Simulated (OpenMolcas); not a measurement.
# OH (SMILES [OH]) at 6 levels

We compute a comparison of 6 runs (U-r2SCAN/6-31G, UB3LYP/6-31G, UM06-2X/6-31G, UPBE/6-31G, USVWN5/6-31G, ROCCSD(T)/6-31G) of OH. 

The calculation is run with OpenMolcas 26.06.

2 further runs of the same task are left out: 2 set aside as unsound or not needed.

### 1 Starting point

OH has 2 atoms, charge 0, and is taken as a doublet. As SMILES, `[OH]`. The O1–H2 distance was set to 1.460 Å, away from the relaxed value.

### 2 A single-point energy at U-r2SCAN/6-31G (run 1)

calc.inp reads:

```
&GATEWAY
 BasLib
 $CurrDir
 Coord
 2
 angstrom
 O        0.831754      -0.266298       0.429097
 H       -0.415880       0.133150      -0.214550
 Basis
 6-31G
 Group
 NoSym

&SEWARD
 GridInput
 Grid=UltraFine
 End of Grid

&SCF
 UHF
 Spin
 2
 KSDFT
 2
 1.0 MGGA_X_R2SCAN
 1.0 MGGA_C_R2SCAN
 Thresholds
 1e-10 1e-07 1e-07 1e-05
 PrOrbitals
 1 1
```

The basis set 6-31G is read from a file made from the Basis Set Exchange's data (not shown).

Started as:

```sh
$ export MOLCAS_MEM=1860
$ pymolcas calc.inp > calc.log
```

The program printed:

```text
--- Start Module: gateway ---
[...]
--- Stop Module: gateway /rc=_RC_ALL_IS_WELL_ ---
--- Start Module: seward ---
[...]
      Basis functions           11
--- Stop Module: seward /rc=_RC_ALL_IS_WELL_ ---
--- Start Module: scf ---
[...]
       Convergence after  29 Iterations
[...]
::    Total KS-DFT energy                             -75.6012161548
[...]
      Total spin, S                                     0.5198033459
[...]
      Total electronic charge=    9.000000
      Total            charge=   -0.000000
[...]
      Dipole Moment (debye):
      Origin of the operator (angstrom)=    0.7578   -0.2426    0.3909
                   X= -1.5533E+00               Y=  4.9730E-01               Z= -8.0132E-01           Total=  1.8171E+00
      Quadrupole Moment (debye*angstrom):
[...]
--- Stop Module: scf /rc=_RC_ALL_IS_WELL_ ---
[...]
```

Run time: 7.5 s. Hardware: 1 thread of Arm Neoverse V1, shared host; peak memory 0.37 GiB.

### 3 A single-point energy at UB3LYP/6-31G (run 2)

calc.input reads:

```
&gateway
 baslib = $CurrDir
 coord
 2
 angstrom
 O        0.831754      -0.266298       0.429097
 H       -0.415880       0.133150      -0.214550
 basis = 6-31G
 group = NoSym

&seward
 gridinput
 Grid=UltraFine
 End of Grid

&scf
 uhf
 spin = 2
 ksdft = B3LYP
 thresholds = 1e-10 1e-07 1e-07 1e-05
 prorbitals = 1 1
```

The basis set 6-31G is read from a file made from the Basis Set Exchange's data (not shown).

Started as:

```sh
$ export MOLCAS_MEM=1860
$ pymolcas calc.input > calc.log
```

The program printed:

```text
--- Start Module: gateway ---
[...]
--- Stop Module: gateway /rc=_RC_ALL_IS_WELL_ ---
--- Start Module: seward ---
[...]
      Basis functions           11
--- Stop Module: seward /rc=_RC_ALL_IS_WELL_ ---
--- Start Module: scf ---
[...]
       Convergence after  12 Iterations
[...]
::    Total KS-DFT energy                             -75.6413411201
[...]
      Total spin, S                                     0.5183429079
[...]
      Total electronic charge=    9.000000
      Total            charge=   -0.000000
[...]
      Dipole Moment (debye):
      Origin of the operator (angstrom)=    0.7578   -0.2426    0.3909
                   X= -1.5100E+00               Y=  4.8346E-01               Z= -7.7902E-01           Total=  1.7666E+00
      Quadrupole Moment (debye*angstrom):
[...]
--- Stop Module: scf /rc=_RC_ALL_IS_WELL_ ---
[...]
```

Run time: 3.6 s. Hardware: 1 thread of Arm Neoverse V1, shared host; peak memory 0.37 GiB.

Runs 3 to 5 aren't shown in full; the table further down has their settings and results.

### 4 The energy at ROCCSD(T)/6-31G (run 6)

calc.inp reads:

```
* HO CCSD(T)
>>> EXPORT MOLCAS_PRINT=2
&GATEWAY
BasLib=$CurrDir
Coord
2
angstrom
O        0.831754      -0.266298       0.429097
H       -0.415880       0.133150      -0.214550
Basis=6-31G
Group=NoSym
&SEWARD
&SCF
UHF
Spin=2
Thresholds=1e-10 1e-07 1e-07 1e-05
PrOrbitals=1 1
&RASSCF
FileOrb=$Project.UnaOrb
Spin=2
Nactel=1 0 0
Inactive=4
Ras2=1
OutOrbitals=Canonical
OrbListing=Nothing
&MOTRA
JobIph
Frozen=1
&CCSDT
CCT
Triples=3
Iterations=80
Accuracy=1e-08
Extrapolation=5 4
```

The basis set 6-31G is read from a file made from the Basis Set Exchange's data (not shown).

Started as:

```sh
$ export MOLCAS_MEM=1860
$ pymolcas calc.inp > calc.log
```

The program printed:

```text
--- Start Module: gateway ---
[...]
--- Stop Module: gateway /rc=_RC_ALL_IS_WELL_ ---
[...]
      Basis functions           11
[...]
       Convergence after  21 Iterations
[...]
::    Total SCF energy                                -75.2691189266
[...]
      Total spin, S                                     0.5401367859
[...]
      Number of active orbitals                  1
[...]
      Spin quantum number                      0.5
[...]
      Active orbitals                            1
[...]
      Number of CSFs                             1
[...]
      Number of root(s) required                 1
[...]
      Convergence after  7 iterations
[...]
      printout of CI-coefficients larger than  0.05 for root  1
      energy=     -75.270952
      conf/sym  1     Coeff  Weight
             1  u   1.00000 1.00000
      Natural orbitals and occupation numbers for root  1
      sym 1:   1.000000
      ************************************************************************************************************************
      *                                                    Final results                                                     *
[...]
::    RASSCF root number  1 Total energy:    -75.27095156
[...]
      Total electronic charge=    9.000000
      Total            charge=   -0.000000
[...]
      Dipole Moment (debye):
      Origin of the operator (angstrom)=    0.7578   -0.2426    0.3909
                   X= -1.8036E+00               Y=  5.7743E-01               Z= -9.3044E-01           Total=  2.1100E+00
      Quadrupole Moment (debye*angstrom):
[...]
--- Start Module: motra ---
[...]
--- Start Module: ccsdt ---
[...]
      Convergence after                    20  Iterations
      Total energy (diff) :     -75.40073368      -0.00000001
[...]
 METHOD                       : CCSD+T(CCSD)+<T3(1)WT1>+<T3(1)UT2> = CCSD(T)
[...]
       CCSD     =       -75.4007336768125
[...]
```

It took 2.7 s on 1 thread of Arm Neoverse V1, shared host; peak memory 0.37 GiB.

### 5 Overview of the runs

```
run            level  integration grid  frozen core orbitals  energy (Eh)  dipole moment (D)  HOMO energy (eV)  LUMO energy (eV)  wall time
  1   U-r2SCAN/6-31G         UltraFine                     –   -75.601216               1.82             -6.70             -4.59      7.5 s
  2     UB3LYP/6-31G         UltraFine                     –   -75.641341               1.77             -8.01             -4.00      3.6 s
  3    UM06-2X/6-31G         UltraFine                     –   -75.600648               1.89            -10.16             -1.77      4.2 s
  4       UPBE/6-31G         UltraFine                     –   -75.560648               1.72             -6.21             -5.48      3.6 s
  5     USVWN5/6-31G         UltraFine                     –   -75.074032               1.87             -6.11             -6.09      3.3 s
  6  ROCCSD(T)/6-31G                 –                     1   -75.402572                  –                 –                 –      2.7 s
```

### 6 Results

| quantity | value |
| --- | --- |
| run 6: total energy | -75.40257 Eh |
| run 6: (T) correction | -1.84 mEh |

In words: Over runs 1, 2, 3, 4, 5 the dipole moment (its size) runs from 1.72 D (UPBE/6-31G) to 1.89 D (UM06-2X/6-31G). Totals of different functionals can't be ranked against each other. All runs together took 25 s, the longest 7.5 s.
